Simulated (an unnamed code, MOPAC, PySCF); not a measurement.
Complex: C2H4 (SMILES C=C) (first 6 atoms) with C2H2 (SMILES C#C); geometry from B3LYP-D3(BJ)/def2-TZVP, rigid monomers moved along the line of their centres of mass till C2···H9 is 3.87 Å.
(charge 0, multiplicity 1):
```xyz
10

C     -0.717    -0.188    -0.118
C      0.604    -0.087    -0.162
H     -1.357     0.685    -0.164
H     -1.213    -1.148    -0.036
H      1.243    -0.960    -0.117
H      1.099     0.873    -0.245
C      0.100     0.244     4.724
C      0.143     0.343     5.917
H      0.063     0.157     3.663
H      0.181     0.430     6.975
```

```
level                                                     interaction energy (kJ/mol)  minus MP2/CBS(aug-cc-pVDZ, aug-cc-pVTZ) + ΔCCSD(T)/aug-cc-pVDZ  cost
--------------------------------------------------------  ---------------------------  --------------------------------------------------------------  ----
PM3                                                                              -0.5                                                             2.3     -
PM7                                                                              -1.8                                                             1.0     -
HF/aug-cc-pVDZ                                                                   -2.2                                                             0.5     -
HF/aug-cc-pVTZ                                                                   -2.1                                                             0.6     -
BP86/6-31G* (no counterpoise)                                                    -2.6                                                             0.2     -
B3LYP-D3(BJ)/def2-TZVPPD                                                         -2.7                                                             0.0    ×1
PBE0-D3(BJ)/def2-TZVPPD                                                          -3.3                                                            -0.5    ×1
wB97M-V/def2-TZVPPD                                                              -2.8                                                             0.0    ×3
MP2/6-31G*                                                                       -2.3                                                             0.5     -
MP2/aug-cc-pVDZ                                                                  -2.8                                                            -0.1     -
MP2/aug-cc-pVTZ                                                                  -2.9                                                            -0.1    ×1
SCS-MP2/aug-cc-pVDZ                                                              -2.5                                                             0.2     -
CCSD(T)/aug-cc-pVDZ                                                              -2.7                                                             0.1    ×8
MP2/CBS(aug-cc-pVDZ, aug-cc-pVTZ) + ΔCCSD(T)/aug-cc-pVDZ                         -2.7                                                             0.0    ×9
```

 The comparison column counts from a level with limits of its own.

The rows run from -3.3 (PBE0-D3(BJ)/def2-TZVPPD) to -0.5 kJ/mol (PM3). From aug-cc-pVDZ to aug-cc-pVTZ MP2 changes by 0.0.

Counterpoise-corrected where a basis set is named; no monomer relaxation. Rows marked so take none.

Frozen-core correlation. CBS(a, b) extrapolates the correlation energy as X⁻³ and adds the Hartree–Fock energy of set b. Rows in 6-31G* carry no dispersion term and start afresh at each structure (6-31G* with six Cartesian d functions). MP2/6-31G* freezes PySCF's default core. The state that PM3, PM7 reach isn't checked; PM7 holds dispersion and hydrogen-bond terms.

Codes used: the unnamed code with Gaussian orbitals; MOPAC for PM3, PM7 (differences of heats of formation); PySCF for 6-31G* rows, the dispersion terms. Each number belongs to the level named beside it.

Costs are rough ratios of core time to PBE/def2-TZVPPD (about 9 s over the structures, on one shared machine); a dash marks a level with no comparable run of its own.
